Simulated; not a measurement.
`NCC(N)N` and `COC(N)N` differ in one atom or group.

PBE0-D4/def2-TZVP geometries, multiplicity 1. Each molecule was computed in one conformer, which needn't be the lowest.

```json
{"property": "HOMO energy (PBE0/def2-TZVPP) / eV", "`NCC(N)N`": "-6.67"}
{"property": "LUMO energy (ωB97M-V/def2-TZVPP) / eV", "`NCC(N)N`": "2.18"}
{"property": "size of the dipole moment (ωB97M-V/def2-TZVPP) / D", "`NCC(N)N`": "2.91"}
{"property": "LUMO energy (PBE0/def2-TZVPP) / eV", "`NCC(N)N`": "0.80"}
{"property": "HOMO–LUMO gap (ωB97M-V/def2-TZVPP) / eV", "`NCC(N)N`": "11.27"}
{"property": "LUMO energy (PBE/def2-TZVPP) / eV", "`NCC(N)N`": "-0.01"}
```

Question: Give the same properties after the change, and the shifts. (An estimate is asked.)

Answer: Computed: 
```json
{"property": "HOMO energy (PBE0/def2-TZVPP) / eV", "`COC(N)N`": "-7.22", "shift": "-0.55"}
{"property": "LUMO energy (ωB97M-V/def2-TZVPP) / eV", "`COC(N)N`": "2.54", "shift": "0.36"}
{"property": "size of the dipole moment (ωB97M-V/def2-TZVPP) / D", "`COC(N)N`": "0.25", "shift": "-2.66"}
{"property": "LUMO energy (PBE0/def2-TZVPP) / eV", "`COC(N)N`": "1.16", "shift": "0.36"}
{"property": "HOMO–LUMO gap (ωB97M-V/def2-TZVPP) / eV", "`COC(N)N`": "12.20", "shift": "0.93"}
{"property": "LUMO energy (PBE/def2-TZVPP) / eV", "`COC(N)N`": "0.32", "shift": "0.33"}
```

With PBE0 the HOMO falls by 0.55 eV and the LUMO rises by 0.36 eV, so the gap widens by about 0.91 eV. PBE moves the HOMO by -0.48 eV and ωB97M-V by -0.57 eV. Dipoles are sizes alone; their direction can turn.

Positive LUMOs are unbound, so they and the gaps depend on the basis.

Wall times of runs on species here (13 to 14 atoms): PBE0-D4/def2-TZVPP single point (2 runs), 1.9 to 3.3 s each; wB97M-V/def2-TZVPP single point (2 runs), 6.5 to 12 s each; PBE0-D4/def2-TZVP relaxation (2 runs), 17 to 32 s each. They ran on 4 threads of Arm Neoverse V1 or Intel Xeon Platinum 8488C. The hosts were shared, so the times are rough. The program was a development build.
